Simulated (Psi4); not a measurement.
**CH4NSi (SMILES C=N[SiH2]) at UMP2/pcseg-1 (density fitting, density fitting for correlation, sweep point 2)**

Aim: the energy change on altering one bond length of CH4NSi at UMP2/pcseg-1 (density fitting, density fitting for correlation, sweep point 2), from 2 runs. 

The results are computed with Psi4 1.11.

## Step 1: The molecule

The species is CH4NSi (7 atoms), meant as a doublet with charge 0. As SMILES, `C=N[SiH2]`. The shape is that of a GFN2-xTB optimisation.

Bond lengths: C1–N2 1.298 Å, N2–Si3 1.642 Å, C1–H4 1.080 Å, C1–H5 1.083 Å, Si3–H6 1.458 Å, Si3–H7 1.446 Å. Angles: C1–N2–Si3 141.5°, N2–C1–H4 117.7°, N2–C1–H5 124.7°, N2–Si3–H6 133.0°, N2–Si3–H7 110.5°, H4–C1–H5 117.6°, H6–Si3–H7 116.5°.

## Step 2: A single-point energy at UMP2/pcseg-1 (density fitting, density fitting for correlation, sweep point 2)

The input, ch4nsi.in:

```
memory 1600 MB

molecule {
  0 2
  C     -1.243710    -0.210880    -0.669260
  N     -0.016440    -0.432190    -0.308170
  Si     1.178680     0.190460     0.630130
  H     -1.697610    -0.908750    -1.356980
  H     -1.844990     0.624540    -0.331550
  H      1.258060     1.367600     1.486690
  H      2.366000    -0.630770     0.549130
  symmetry c1
}

set {
  reference uhf
  puream true
  scf_type df
  num_frozen_docc 7
  maxiter 150
}

energy('mp2/pcseg-1')
```

Run with:

```
$ psi4 ch4nsi.in ch4nsi.out -n 1
```

ch4nsi.out (excerpt; [...] marks lines left out):

```text
[...]
  Running in c1 symmetry.
[...]
  Nuclear repulsion =   94.134155473035250
[...]
  Multiplicity = 2
[...]
  Nalpha       = 16
  Nbeta        = 15
[...]
    Number of basis functions: 66
[...]
   @DF-UHF iter   1:  -383.31860188305205   -6.69726e-01   6.75079e-03 DIIS/ADIIS
[...]
   @DF-UHF iter  17:  -383.45802562300975   -1.53477e-12   3.92493e-09 DIIS
[...]
   @S^2 Observed:                9.460977434E-01
[...]
    Orbital Energies [Eh]
    ---------------------
    Alpha Occupied:
       1A    -68.758772     2A    -15.534777     3A    -11.278353
       4A     -6.132111     5A     -4.255838     6A     -4.246046
       7A     -4.244430     8A     -1.182977     9A     -0.879872
      10A     -0.718973    11A     -0.640677    12A     -0.596606
      13A     -0.500606    14A     -0.474684    15A     -0.383286
      16A     -0.271709
    Alpha Virtual:
      17A      0.119320    18A      0.125773    19A      0.150471
      20A      0.179839    21A      0.197358    22A      0.255185
      23A      0.277906    24A      0.306815    25A      0.329481
[...]
  @DF-UHF Final Energy:  -383.45802562300975
   => Energetics <=
    Nuclear Repulsion Energy =             94.1341554730352499
    One-Electron Energy =                -715.2877663977483280
    Two-Electron Energy =                 237.6955853017033746
    Total Energy =                       -383.4580256230097461
  UHF NO Occupations:
  HONO-2 :   14  A 1.9950875
  HONO-1 :   15  A 1.9064209
[...]
 Multipole Moments:
 ------------------------------------------------------------------------------------
     Multipole            Electronic (a.u.)      Nuclear  (a.u.)        Total (a.u.)
 ------------------------------------------------------------------------------------
 L = 1.  Multiply by 2.5417464519 to convert [e a0] to [Debye]
 Dipole X            :          0.6616540           -1.0609931           -0.3993391
 Dipole Y            :         -0.1177600            0.6114941            0.4937341
 Dipole Z            :          0.2023021           -0.0257262            0.1765759
 Magnitude           :                                                    0.6591086
[...]
```

Wall time 1.2 s (1 thread of AMD EPYC 9R45 (Zen 5), shared host); peak memory 0.2 GiB.

## Step 3: The distorted shape

The input, ch4nsi.in:

```
memory 1.6 GB

molecule {
  0 2
  C     -1.016771     0.138038    -0.325417
  N      0.210499    -0.083272     0.035673
  Si     1.405619     0.539378     0.973973
  H     -1.697610    -0.908750    -1.356980
  H     -1.618051     0.973458     0.012293
  H      1.484999     1.716518     1.830533
  H      2.592939    -0.281852     0.892973
  symmetry c1
}

set basis pcseg-1
set reference uhf
set puream true
set scf_type df
set num_frozen_docc 7
set maxiter 150

energy('mp2')
```

Run with:

```
$ psi4 -i ch4nsi.in -o ch4nsi.out -n 1
```

ch4nsi.out (excerpt; [...] marks lines left out):

```text
[...]
  Running in c1 symmetry.
[...]
  Nuclear repulsion =   92.504184531536154
[...]
  Multiplicity = 2
[...]
  Nalpha       = 16
  Nbeta        = 15
[...]
    Number of basis functions: 66
[...]
   @DF-UHF iter   1:  -383.24596595320861   -8.16247e-01   6.53306e-03 DIIS/ADIIS
[...]
   @DF-UHF iter  20:  -383.37638094893197   -4.43379e-12   8.86884e-09 DIIS
[...]
   @S^2 Observed:                1.087225212E+00
[...]
    Orbital Energies [Eh]
    ---------------------
    Alpha Occupied:
       1A    -68.769111     2A    -15.549397     3A    -11.323546
       4A     -6.142177     5A     -4.265804     6A     -4.256286
       7A     -4.254394     8A     -1.193162     9A     -0.869770
      10A     -0.726760    11A     -0.614672    12A     -0.565644
      13A     -0.492568    14A     -0.489503    15A     -0.366524
      16A     -0.282054
    Alpha Virtual:
      17A      0.110009    18A      0.118029    19A      0.118607
      20A      0.153456    21A      0.180715    22A      0.241862
      23A      0.271816    24A      0.300730    25A      0.322536
[...]
  @DF-UHF Final Energy:  -383.37638094893197
   => Energetics <=
    Nuclear Repulsion Energy =             92.5041845315361542
    One-Electron Energy =                -711.8012773223729255
    Two-Electron Energy =                 235.9207118419048470
    Total Energy =                       -383.3763809489319669
  UHF NO Occupations:
  HONO-2 :   14  A 1.9352596
  HONO-1 :   15  A 1.8971708
[...]
 Multipole Moments:
 ------------------------------------------------------------------------------------
     Multipole            Electronic (a.u.)      Nuclear  (a.u.)        Total (a.u.)
 ------------------------------------------------------------------------------------
 L = 1.  Multiply by 2.5417464519 to convert [e a0] to [Debye]
 Dipole X            :          1.1088999           -1.2588828           -0.1499829
 Dipole Y            :          0.3619679            0.3072394            0.6692072
 Dipole Z            :          0.7313104           -0.3255555            0.4057549
 Magnitude           :                                                    0.7968502
[...]
```

Wall time 1.2 s (1 thread of AMD EPYC 9R45 (Zen 5), shared host); peak memory 0.2 GiB.

## Step 4: What came out

Level: UMP2/pcseg-1 (density fitting, density fitting for correlation, sweep point 2), 7 core orbitals frozen.

| quantity | value |
| --- | --- |
| first shape: total energy | -383.82006 Eh |
| first shape: HOMO energy (Hartree–Fock orbitals) (highest over α and β) | -7.39 eV |
| first shape: LUMO energy (Hartree–Fock orbitals) (lowest over α and β) | 1.74 eV |
| first shape: correlation energy (7 core orbitals frozen) | -362.0 mEh |
| first shape: ⟨S²⟩ of the reference determinant | 0.946 |
| distorted shape: total energy | -383.73926 Eh |
| distorted shape: HOMO energy (Hartree–Fock orbitals) (highest over α and β) | -7.68 eV |
| distorted shape: LUMO energy (Hartree–Fock orbitals) (lowest over α and β) | 1.62 eV |
| distorted shape: correlation energy (7 core orbitals frozen) | -362.9 mEh |
| distorted shape: ⟨S²⟩ of the reference determinant | 1.087 |
| energy change with the C1–H4 bond stretched from 1.080 to 1.620 Å | 2.199 eV |

In words: With the C1–H4 bond stretched from 1.080 to 1.620 Å the energy rises by 2.20 eV (51 kcal/mol). The first shape isn't relaxed at this level, so the change isn't measured from a minimum. ⟨S²⟩ (first shape) is 0.95 where a pure doublet has 0.75: the reference is spin-contaminated. ⟨S²⟩ (distorted shape) is 1.09 where a pure doublet has 0.75: the reference is spin-contaminated.
